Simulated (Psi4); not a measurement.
# CH2AlN (SMILES N#[C][AlH2]) at M06-L/aug-cc-pVTZ (density fitting, sweep point 11)

Aim: the vertical electron affinity of CH2AlN at M06-L/aug-cc-pVTZ (density fitting, sweep point 11), from 2 runs. Input form: a Python script.

Program for the calculation: Psi4 1.11.

## (1) Starting point

CH2AlN: 5 atoms, total charge 0, spin state singlet. SMILES: `N#[C][AlH2]`. Geometry: relaxed at PBE0-D4/def2-TZVP.

Bond lengths: N1–C2 1.154 Å, C2–Al3 1.938 Å, Al3–H4 1.573 Å, Al3–H5 1.572 Å. Angles: N1–C2–Al3 180.0°, C2–Al3–H4 117.0°, C2–Al3–H5 117.0°, H4–Al3–H5 126.1°.

## (2) A single-point energy at M06-L/aug-cc-pVTZ (density fitting, sweep point 11)

Input file ch2aln.py:

```python
import psi4

psi4.set_memory(1600000000)
psi4.set_num_threads(1)
psi4.set_output_file('psi4.out', False)

geom = psi4.geometry("""
0 1
N      1.382300    -1.346000     1.394200
C      0.714200    -0.698000     0.711800
Al    -0.407200     0.390000    -0.434600
H     -1.629700    -0.322900    -1.120200
H     -0.009700     1.903200    -0.592600
units angstrom
symmetry c1
""")

psi4.set_options({
    'basis': 'aug-cc-pVTZ',
    'puream': True,
    'scf_type': 'df',
    'dft_radial_points': 99,
    'dft_spherical_points': 590,
})

E = psi4.energy('m06-l', molecule=geom)
print('E =', round(E, 9))
```

Launch:

```sh
$ python ch2aln.py
```

psi4.out:

```text
[...]
  Running in c1 symmetry.
[...]
  Nuclear repulsion =   69.014155576228063
[...]
  Multiplicity = 1
[...]
  Nalpha       = 14
  Nbeta        = 14
[...]
    Number of basis functions: 188
[...]
   @DF-RKS iter   1:  -336.29277466064497   -6.18654e-01   3.38516e-03 DIIS/ADIIS
[...]
   @DF-RKS iter   9:  -336.49167095819053   -3.24043e-08   3.17013e-07 DIIS
[...]
    Orbital Energies [Eh]
    ---------------------
    Doubly Occupied:
       1A    -55.802096     2A    -14.177024     3A    -10.057244
       4A     -4.136601     5A     -2.649293     6A     -2.640236
       7A     -2.637399     8A     -0.860029     9A     -0.482284
      10A     -0.372179    11A     -0.328665    12A     -0.323527
      13A     -0.309425    14A     -0.302288
[...]
  @DF-RKS Final Energy:  -336.49167095819053
   => Energetics <=
    Nuclear Repulsion Energy =             69.0141555762280632
    One-Electron Energy =                -600.5496505448054450
    Two-Electron Energy =                 226.7231107001480837
    DFT Exchange-Correlation Energy =     -31.6792866897612129
    Empirical Dispersion Energy =           0.0000000000000000
    VV10 Nonlocal Energy =                  0.0000000000000000
    Total Energy =                       -336.4916709581905252
[...]
 Multipole Moments:
 ------------------------------------------------------------------------------------
     Multipole            Electronic (a.u.)      Nuclear  (a.u.)        Total (a.u.)
 ------------------------------------------------------------------------------------
 L = 1.  Multiply by 2.5417464519 to convert [e a0] to [Debye]
 Dipole X            :          0.6517577           -1.4258200           -0.7740623
 Dipole Y            :         -0.6321806            1.3831863            0.7510057
 Dipole Z            :          0.6667774           -1.4576532           -0.7908758
 Magnitude           :                                                    1.3374104
[...]
```

On the terminal:

```text
E = -336.491670958
```

Wall time 62 s (1 thread of AMD EPYC 7R43 (Zen 3), shared host); peak memory 1.3 GiB.

## (3) The doublet anion, same level

Input file ch2aln.py:

```python
import psi4

psi4.set_memory('1600 MB')
psi4.set_num_threads(1)
psi4.set_output_file('ch2aln.out', False)

geom = psi4.geometry("""
-1 2
N      1.382300    -1.346000     1.394200
C      0.714200    -0.698000     0.711800
Al    -0.407200     0.390000    -0.434600
H     -1.629700    -0.322900    -1.120200
H     -0.009700     1.903200    -0.592600
symmetry c1
""")

psi4.set_options({
    'basis': 'aug-cc-pVTZ',
    'reference': 'uks',
    'puream': True,
    'scf_type': 'df',
    'dft_radial_points': 99,
    'dft_spherical_points': 590,
    'maxiter': 150,
})

E, wfn = psi4.energy('m06-l', return_wfn=True)
print(f'total energy {E:.8f} hartree = {E * 27.211386:.5f} eV')
for k, v in sorted(psi4.core.scalar_variables().items()):
    print(f'{k:45s} {v:18.10f}')
```

Launch:

```sh
$ python ch2aln.py
```

ch2aln.out:

```text
[...]
  Running in c1 symmetry.
[...]
  Nuclear repulsion =   69.014155576228063
[...]
  Multiplicity = 2
[...]
  Nalpha       = 15
  Nbeta        = 14
[...]
    Number of basis functions: 188
[...]
   @DF-UKS iter   1:  -336.04110756629279   -3.66987e-01   4.69927e-03 DIIS/ADIIS
[...]
   @DF-UKS iter  13:  -336.51800267118097   -6.32405e-07   5.30098e-07 DIIS
[...]
   @S^2 Observed:                7.579760226E-01
[...]
    Orbital Energies [Eh]
    ---------------------
    Alpha Occupied:
       1A    -55.556875     2A    -13.977274     3A     -9.867373
       4A     -3.893642     5A     -2.403217     6A     -2.398770
       7A     -2.396599     8A     -0.671296     9A     -0.278408
      10A     -0.175574    11A     -0.137947    12A     -0.137272
      13A     -0.120570    14A     -0.102369    15A      0.054215
    Alpha Virtual:
      16A      0.091293    17A      0.093433    18A      0.108975
      19A      0.119739    20A      0.137605    21A      0.155025
      22A      0.157969    23A      0.160271    24A      0.177302
      25A      0.177315    26A      0.184286    27A      0.191204
[...]
  @DF-UKS Final Energy:  -336.51800267118097
   => Energetics <=
    Nuclear Repulsion Energy =             69.0141555762280632
    One-Electron Energy =                -606.5243892544178834
    Two-Electron Energy =                 232.8510370011567261
    DFT Exchange-Correlation Energy =     -31.8588059941478647
    Empirical Dispersion Energy =           0.0000000000000000
    VV10 Nonlocal Energy =                  0.0000000000000000
    Total Energy =                       -336.5180026711809660
[...]
 Multipole Moments:
 ------------------------------------------------------------------------------------
     Multipole            Electronic (a.u.)      Nuclear  (a.u.)        Total (a.u.)
 ------------------------------------------------------------------------------------
 L = 1.  Multiply by 2.5417464519 to convert [e a0] to [Debye]
 Dipole X            :          1.5266905           -1.4258200            0.1008705
 Dipole Y            :         -1.4808561            1.3831863           -0.0976698
 Dipole Z            :          1.5604254           -1.4576532            0.1027722
 Magnitude           :                                                    0.1740010
[...]
```

On the terminal:

```text
total energy -336.51800267 hartree = -9157.12127 eV
CURRENT ENERGY                                   -336.5180026712
CURRENT REFERENCE ENERGY                         -336.5180026712
DD SOLVATION ENERGY                                 0.0000000000
DFT FUNCTIONAL TOTAL ENERGY                      -336.5180026712
DFT TOTAL ENERGY                                 -336.5180026712
DFT VV10 ENERGY                                     0.0000000000
DFT XC ENERGY                                     -31.8588059941
GRID ELECTRONS ALPHA                               14.9998807113
GRID ELECTRONS BETA                                13.9999987282
GRID ELECTRONS TOTAL                               28.9998794395
NUCLEAR REPULSION ENERGY                           69.0141555762
ONE-ELECTRON ENERGY                              -606.5243892544
PCM POLARIZATION ENERGY                             0.0000000000
PE ENERGY                                           0.0000000000
SCF ITERATION ENERGY                             -336.5180026712
SCF ITERATIONS                                     13.0000000000
SCF TOTAL ENERGY                                 -336.5180026712
TWO-ELECTRON ENERGY                               232.8510370012
XC GRID RADIAL POINTS                              99.0000000000
XC GRID SPHERICAL POINTS                          590.0000000000
XC GRID TOTAL POINTS                           284205.0000000000
```

Run time: 2.4 min. Hardware: 1 thread of AMD EPYC 7R43 (Zen 3), shared host; peak memory 1.3 GiB.

## (4) Results

Level: M06-L/aug-cc-pVTZ (density fitting, sweep point 11).

| quantity | value |
| --- | --- |
| singlet CH2AlN: total energy | -336.49167 Eh |
| singlet CH2AlN: dipole moment | 3.40 D |
| singlet CH2AlN: HOMO energy | -8.23 eV |
| singlet CH2AlN: LUMO energy | -2.88 eV |
| singlet CH2AlN: HOMO–LUMO gap | 5.34 eV |
| doublet anion: total energy | -336.51800 Eh |
| doublet anion: HOMO energy (highest over α and β) | 1.48 eV |
| doublet anion: LUMO energy (lowest over α and β) | 2.48 eV |
| doublet anion: ⟨S²⟩ | 0.758 |
| vertical electron affinity (to the doublet anion) | 0.717 eV |

**Reading.** At fixed nuclei the extra electron is bound by 0.72 eV (16.5 kcal/mol). The HOMO (doublet anion) lies at positive energy, 1.48 eV, as semi-local functionals often give for anions; only total energies tell whether the electron is bound.
